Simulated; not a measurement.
Relaxation of [formaldehyde]+ (intended: bonds C1–O2, C1–H3, C1–H4; bond C1-H3 stretched by 1.4 A). Method: frozen-core CCSD(T)/def2-TZVP, unrestricted as run.

Input:
```yaml
crystal:
  periodic: [false, false, false]
  atoms:
    - { symbol: C, position_ang: [0.2394, 0.2555, -0.0004] }
    - { symbol: O, position_ang: [1.4119, 0.0416, -0.0046] }
    - { symbol: H, position_ang: [-1.4704, -1.5722, 0.0023] }
    - { symbol: H, position_ang: [-0.181, 1.2751, 0.0026] }
basis:
  gaussian: { orbitals: def2-TZVP }
correlation:
  method: ccsd_t
scf:
  omitted_lower_state_checks: [cluster_reference, increment]
total_charge: 1
magnetization:
  spin_polarized: true
  initial_magnetization: 1
relax:
  f_tol: 0.004
  max_steps: 150
  escape_saddle: false
```

Output:

```
[...]
perturbative tasks: 4104 of 4560
perturbative tasks: 4332 of 4560
perturbative correction -0.46198649 eV, -0.0169776903 hartree
the calculation of the forces begins
relax step  12: F+E_penalty+E_count = -3099.22064371 eV  Δ(F+E_penalty+E_count) = -2.169e-4 eV  max|allowed force component| = 3.245e-2 eV/Å  Δτ_max = 0.0258 Å  (34 SCF iters, accepted)
these checks for a lower state are left out or cut short: starts, cluster_reference, orbital_swaps, neighbouring_geometries, increment
integrals: 0.07 GiB planned
547 factors; integrals over basis functions are off by at most 4.2e-4 eV
mean field: 0.12 GiB planned
mean field -3088.87947760 eV, -113.5142270841 hartree, gradient 1.8e-6 eV, S^2 0.750215; 0 other end points of the search recorded, 0 dependent functions left out
2 core orbitals not correlated
reference -3088.87947760 eV, -113.5142270841 hartree; 6, 5 occupied and 66, 67 virtual orbitals, 547 factors
densities: 0.43 GiB planned
second order -9.85612054 eV of doubles, -0.00000000 eV of singles
coupled cluster: 0.30 GiB planned
cycle   1  -9.43025093 eV  change    4.3e-1 eV  update   9.8e-2  0.16 s
cycle   2  -9.79503787 eV  change   -3.6e-1 eV  update   3.3e-2  0.15 s
cycle   3  -9.88434640 eV  change   -8.9e-2 eV  update   1.5e-2  0.14 s
cycle   4  -9.87841743 eV  change    5.9e-3 eV  update   3.5e-3  0.15 s
cycle   5  -9.87942940 eV  change   -1.0e-3 eV  update   1.2e-3  0.15 s
cycle   6  -9.87946806 eV  change   -3.9e-5 eV  update   2.7e-4  0.15 s
cycle   7  -9.87949457 eV  change   -2.7e-5 eV  update   1.2e-4  0.14 s
cycle   8  -9.87956535 eV  change   -7.1e-5 eV  update   6.3e-5  0.14 s
cycle   9  -9.87954189 eV  change    2.3e-5 eV  update   2.4e-5  0.15 s
cycle  10  -9.87952632 eV  change    1.6e-5 eV  update   7.9e-6  0.15 s
cycle  11  -9.87953130 eV  change   -5.0e-6 eV  update   3.2e-6  0.14 s
cycle  12  -9.87952996 eV  change    1.3e-6 eV  update   1.5e-6  0.16 s
cycle  13  -9.87953161 eV  change   -1.7e-6 eV  update   8.0e-7  0.15 s
perturbative tasks: 0 of 4560
perturbative tasks: 228 of 4560
perturbative tasks: 456 of 4560
perturbative tasks: 684 of 4560
perturbative tasks: 912 of 4560
perturbative tasks: 1140 of 4560
perturbative tasks: 1368 of 4560
perturbative tasks: 1596 of 4560
perturbative tasks: 1824 of 4560
perturbative tasks: 2052 of 4560
perturbative tasks: 2280 of 4560
perturbative tasks: 2508 of 4560
perturbative tasks: 2736 of 4560
perturbative tasks: 2964 of 4560
perturbative tasks: 3192 of 4560
perturbative tasks: 3420 of 4560
perturbative tasks: 3648 of 4560
perturbative tasks: 3876 of 4560
perturbative tasks: 4104 of 4560
perturbative tasks: 4332 of 4560
perturbative correction -0.46168145 eV, -0.0169664805 hartree
the calculation of the forces begins
relax step  13: F+E_penalty+E_count = -3099.22069067 eV  Δ(F+E_penalty+E_count) = -4.695e-5 eV  max|allowed force component| = 2.263e-3 eV/Å  Δτ_max = 0.0091 Å  (34 SCF iters, accepted)
these checks for a lower state are left out or cut short: starts, cluster_reference, orbital_swaps, neighbouring_geometries, increment
integrals: 0.07 GiB planned
547 factors; integrals over basis functions are off by at most 4.2e-4 eV
mean field: 0.12 GiB planned
mean field -3088.87931727 eV, -113.5142211920 hartree, gradient 2.0e-6 eV, S^2 0.750217; 0 other end points of the search recorded, 0 dependent functions left out
2 core orbitals not correlated
reference -3088.87931727 eV, -113.5142211920 hartree; 6, 5 occupied and 66, 67 virtual orbitals, 547 factors
densities: 0.43 GiB planned
second order -9.85629307 eV of doubles, -0.00000000 eV of singles
coupled cluster: 0.30 GiB planned
cycle   1  -9.43033049 eV  change    4.3e-1 eV  update   9.8e-2  0.17 s
cycle   2  -9.79515567 eV  change   -3.6e-1 eV  update   3.3e-2  0.15 s
cycle   3  -9.88447652 eV  change   -8.9e-2 eV  update   1.5e-2  0.17 s
cycle   4  -9.87854834 eV  change    5.9e-3 eV  update   3.5e-3  0.15 s
cycle   5  -9.87956040 eV  change   -1.0e-3 eV  update   1.2e-3  0.15 s
cycle   6  -9.87959911 eV  change   -3.9e-5 eV  update   2.7e-4  0.15 s
cycle   7  -9.87962583 eV  change   -2.7e-5 eV  update   1.2e-4  0.15 s
cycle   8  -9.87969623 eV  change   -7.0e-5 eV  update   6.3e-5  0.15 s
cycle   9  -9.87967271 eV  change    2.4e-5 eV  update   2.4e-5  0.15 s
cycle  10  -9.87965764 eV  change    1.5e-5 eV  update   7.9e-6  0.14 s
cycle  11  -9.87966223 eV  change   -4.6e-6 eV  update   3.3e-6  0.15 s
cycle  12  -9.87966094 eV  change    1.3e-6 eV  update   1.4e-6  0.15 s
cycle  13  -9.87966248 eV  change   -1.5e-6 eV  update   8.0e-7  0.15 s
perturbative tasks: 0 of 4560
perturbative tasks: 228 of 4560
perturbative tasks: 456 of 4560
perturbative tasks: 684 of 4560
perturbative tasks: 912 of 4560
perturbative tasks: 1140 of 4560
perturbative tasks: 1368 of 4560
perturbative tasks: 1596 of 4560
perturbative tasks: 1824 of 4560
perturbative tasks: 2052 of 4560
perturbative tasks: 2280 of 4560
perturbative tasks: 2508 of 4560
perturbative tasks: 2736 of 4560
perturbative tasks: 2964 of 4560
perturbative tasks: 3192 of 4560
perturbative tasks: 3420 of 4560
perturbative tasks: 3648 of 4560
perturbative tasks: 3876 of 4560
perturbative tasks: 4104 of 4560
perturbative tasks: 4332 of 4560
perturbative correction -0.46171406 eV, -0.0169676788 hartree
the calculation of the forces begins
relax step  14: F+E_penalty+E_count = -3099.22069381 eV  Δ(F+E_penalty+E_count) = -3.143e-6 eV  max|allowed force component| = 1.488e-3 eV/Å  Δτ_max = 0.0041 Å  (35 SCF iters, accepted)
these checks for a lower state are left out or cut short: cluster_reference, increment
integrals: 0.07 GiB planned
547 factors; integrals over basis functions are off by at most 4.2e-4 eV
mean field: 0.12 GiB planned
mean field evaluation 224: about -3088.8793 eV, gradient 2.0e-6 eV
mean field evaluation 256: about -3087.0650 eV, gradient 8.4e0 eV
mean field -3088.87931727 eV, -113.5142211920 hartree, gradient 2.0e-6 eV, S^2 0.750217; 3 other end points of the search recorded, 0 dependent functions left out
2 core orbitals not correlated
reference -3088.87931727 eV, -113.5142211920 hartree; 6, 5 occupied and 66, 67 virtual orbitals, 547 factors
densities: 0.43 GiB planned
second order -9.85629307 eV of doubles, -0.00000000 eV of singles
coupled cluster: 0.30 GiB planned
cycle   1  -9.43033049 eV  change    4.3e-1 eV  update   9.8e-2  0.15 s
cycle   2  -9.79515567 eV  change   -3.6e-1 eV  update   3.3e-2  0.14 s
cycle   3  -9.88447652 eV  change   -8.9e-2 eV  update   1.5e-2  0.15 s
cycle   4  -9.87854835 eV  change    5.9e-3 eV  update   3.5e-3  0.15 s
cycle   5  -9.87956040 eV  change   -1.0e-3 eV  update   1.2e-3  0.15 s
cycle   6  -9.87959913 eV  change   -3.9e-5 eV  update   2.7e-4  0.15 s
cycle   7  -9.87962583 eV  change   -2.7e-5 eV  update   1.2e-4  0.15 s
cycle   8  -9.87969623 eV  change   -7.0e-5 eV  update   6.3e-5  0.15 s
cycle   9  -9.87967269 eV  change    2.4e-5 eV  update   2.4e-5  0.15 s
cycle  10  -9.87965769 eV  change    1.5e-5 eV  update   7.9e-6  0.15 s
cycle  11  -9.87966227 eV  change   -4.6e-6 eV  update   3.3e-6  0.15 s
cycle  12  -9.87966095 eV  change    1.3e-6 eV  update   1.4e-6  0.15 s
cycle  13  -9.87966246 eV  change   -1.5e-6 eV  update   8.0e-7  0.15 s
perturbative tasks: 0 of 4560
perturbative tasks: 228 of 4560
perturbative tasks: 456 of 4560
perturbative tasks: 684 of 4560
perturbative tasks: 912 of 4560
perturbative tasks: 1140 of 4560
perturbative tasks: 1368 of 4560
perturbative tasks: 1596 of 4560
perturbative tasks: 1824 of 4560
perturbative tasks: 2052 of 4560
perturbative tasks: 2280 of 4560
perturbative tasks: 2508 of 4560
perturbative tasks: 2736 of 4560
perturbative tasks: 2964 of 4560
perturbative tasks: 3192 of 4560
perturbative tasks: 3420 of 4560
perturbative tasks: 3648 of 4560
perturbative tasks: 3876 of 4560
perturbative tasks: 4104 of 4560
perturbative tasks: 4332 of 4560
perturbative correction -0.46171406 eV, -0.0169676787 hartree
the calculation of the forces begins
Total energy: -3099.22069379 eV, -113.8942597696 hartree
Atom 0 at     0.519335     0.489048    -0.000974 Å, force    -0.001370    -0.000716    -0.000078 eV/Å
Atom 1 at     1.466428    -0.093233    -0.005017 Å, force    -0.000298     0.000782     0.000042 eV/Å
Atom 2 at    -1.581308    -1.474760     0.002907 Å, force     0.000180     0.000090    -0.000000 eV/Å
Atom 3 at    -0.404556     1.078946     0.002984 Å, force     0.001488    -0.000156     0.000035 eV/Å
Dipole moment:    -0.529008     0.466256     0.002475 e Å
Checks for a lower state left out: cluster_reference, increment
```

Vibrations at the relaxed geometry, end of the output:

```
Atom 0 at     0.519335     0.489048    -0.000974 Å, force    -0.001375    -0.000714    -0.000078 eV/Å
Atom 1 at     1.466428    -0.093233    -0.005017 Å, force    -0.000290     0.000781     0.000043 eV/Å
Atom 2 at    -1.581308    -1.474760     0.002907 Å, force     0.000176     0.000085    -0.000000 eV/Å
Atom 3 at    -0.404556     1.078946     0.002984 Å, force     0.001490    -0.000152     0.000036 eV/Å
Dipole moment:    -0.529008     0.466256     0.002475 e Å
Vibrations: 115.97 190.52 842.81 846.12 2197.89 3220.04 cm⁻¹, zero-point energy 0.459569 eV
Checks for a lower state left out: cluster_reference, increment
```

Outcome: it ends as a complex of CHO + H (closest contact H3···H4 2.8 Å, total charge +1); minimum of the loosely bound pieces. Which piece holds the charge and spin is not read from the run. Distances between the pieces and their soft modes are only loosely converged. Another start of this set ends 25.8 kcal/mol lower at this level (the intended structure, bonds C1–O2, C1–H3, C1–H4; C2v). <S²> of the reference = 0.75. Bonds are judged by distance (1.2 times the sum of covalent radii, 1.32 for bridging hydrogen, 1.5 where pieces are held stiffly; atoms across a flat four-ring of two O, N, S or halogen bridges, and doubly bridged s-block atoms, are not joined). Atom labels in these lines count from 1, the log counts from 0.
